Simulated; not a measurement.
**HC–B–Ge⁺, doublet: the ladder up to RCCSDT(Q)**

Geometry: that of the HC–B–Ge, singlet, kept fixed.

```xyz
4

C     0.0000    0.0000    0.8784
B     0.0000    0.0000   -0.4587
Ge    0.0000    0.0000   -2.3704
H     0.0000    0.0000    1.9506
```

Basis cc-pVDZ. Only valence electrons are correlated (noble-gas cores and the filled d shells of p-block atoms frozen), which leaves 11 electrons in 44 orbitals. Prefix R: restricted or restricted open-shell reference. Active spaces: frontier = (9e, 9o) about the gap. No spin–orbit coupling is included, and no scalar relativity.

Full CI isn't at hand for all of this; RCCSDT(Q) serves as the reference, and is uncertain by about the last step of the cluster series.

For open shells CISD is restricted-active-space CI with the open shells as a complete middle space.

- UHF ⟨S²⟩: 1.450
- ⟨S²⟩ of the determinant under UCCSD: 1.085
- T1 diagnostic (RCCSD): 0.0261
- largest doubles amplitude (RCCSD): 0.094

Q: From what is known of these methods and the diagnostics, rank them by the size of their error in total energy against RCCSDT(Q) in cc-pVDZ, smallest first (an estimate: the text doesn't fix the numbers).
A. MRCISD (frontier space)
B. RCCSD
C. RCCSDT
D. RMP2
E. CASSCF (frontier space)

A: C (33 meV), B (406 meV), A (474 meV), D (1414 meV), E (4896 meV).

All errors are against RCCSDT(Q) in cc-pVDZ. Within each family the higher level lies nearer, as is usual though not guaranteed.

Time and hardware: 91 timed runs behind this (inputs of 4 atoms) took 1.4 s to 4.2 min of wall time each (median 19 s), on one thread of Arm Neoverse V2. Of these: CCSD(T)/cc-pVDZ (10 runs), 4.8 to 82 s each; CCSDT(Q)/cc-pVDZ (10 runs), 19 s to 4.2 min each. Launch command: `dft run in.yaml --threads 1 --pin off --events-out ev --progress --plain --max-ram 2393MiB`. This isn't a like-for-like benchmark. The hosts were shared with other jobs. The program was a development build.
